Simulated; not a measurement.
K₃Sb (Fm-3m, No. 225; cell taken from a computed entry) was calculated with PBE+SOC (plane waves, PAW).

Numerical settings: plane-wave cutoff 520 eV, 8×8×8 k mesh, Fermi–Dirac smearing 0.01 eV, PAW data made under PBE.

Cell (relaxed with PBEsol):

```yaml
crystal:
  lattice:
    - [0.00000, 4.19442, 4.19442]
    - [4.19442, 0.00000, 4.19442]
    - [4.19442, 4.19442, 0.00000]
  atoms:
    - { symbol: K, position: [0.50000, 0.50000, 0.50000] }
    - { symbol: K, position: [0.75000, 0.75000, 0.75000] }
    - { symbol: K, position: [0.25000, 0.25000, 0.25000] }
    - { symbol: Sb, position: [0.00000, 0.00000, 0.00000] }
```

Task: Estimate the band gap that the calculation returns.

Result: 
* **band gap**: 0.75 eV (direct)

Note: cell and atoms aren't relaxed at this level (pressure 0.9 GPa).

Computing time: about 120 core-seconds (a rough figure).
